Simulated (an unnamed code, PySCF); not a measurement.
System: sum formula AlOF, charge 0, multiplicity 1. SMILES: [O]=[Al][F]
Structure (B3LYP-D3(BJ)/def2-TZVP (unnamed code) minimum search):
```
Al
O 1 1.5973
F 1 1.6364 2 180.00
```


Wanted: enthalpy of formation at 298 K (from the atomisation energy, B3LYP-D3(BJ)/def2-TZVP harmonic zero-point and thermal terms from PySCF, and the atoms' enthalpies of formation in the G2/97 table; no spin-orbit terms, and no core term in the frozen-core levels), in eV. Correlated levels leave the core frozen unless marked. Open shells are spin-unrestricted. No spin-orbit coupling. Non-relativistic unless marked X2C. The coupled-cluster limit lacks core correlation, which all-electron functionals hold. CBS(X,Y): correlation extrapolated as X^-3; Hartree-Fock from the larger set.

```
level             program  enthalpy of formation at 298 K (eV)
----------------  -------  -----------------------------------
SVWN5/def2-TZVPD  unnamed                                -6.53
```

### Question
What does CCSD(T)/CBS(aug-cc-pV(T+d)Z,aug-cc-pV(Q+d)Z) (unnamed code) give?

### Answer
-4.61 eV
